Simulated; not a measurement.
Mulliken charges of C2H5F2N, SMILES `CC(N)(F)F` from r2SCAN/def2-TZVPP (PBE0-D4/def2-TZVP geometry).

```
atom   x (Å)   y (Å)   z (Å)  charge (e)
  C1  -1.142  -0.067   0.140      -0.149
  C2   0.246   0.101  -0.413       0.430
  N3   1.236   0.234   0.574      -0.327
  F4   0.505  -0.958  -1.270      -0.222
  F5   0.306   1.199  -1.214      -0.208
  H6  -1.399   0.798   0.750       0.070
  H7  -1.197  -0.970   0.748       0.045
  H8  -1.845  -0.156  -0.687       0.064
  H9   2.154   0.310   0.154       0.151
 H10   1.219  -0.542   1.220       0.147
```

Q: By hand: the dipole of these point charges (1 e Å = 4.8032 D).

A: Σ q r = (-0.069, -0.090, 0.393) e Å, of length 0.409 e Å = 1.96 D.

Q: How does the dipole of the full density compare? (Estimate.)

A: Computed: (-0.011, -0.208, 0.395) e Å, 2.14 D; the point charges give 0.92 times that, at 17° from its direction.

Point charges leave out the atoms' own dipoles, such as those of lone pairs, and Mulliken's split depends on the basis, so the close match here is no proof of good charges.

Wall-clock times of runs on this molecule (10 atoms): PBE0-D4/def2-TZVPP single point, 1.1 s; PBE0-D4/def2-TZVP relaxation, 8.5 s; PBE0-D4/def2-TZVP vibrational analysis, 48 s. They ran on 4 threads of Intel Xeon 6975P-C. The hosts were shared with other jobs. The program was a development build.
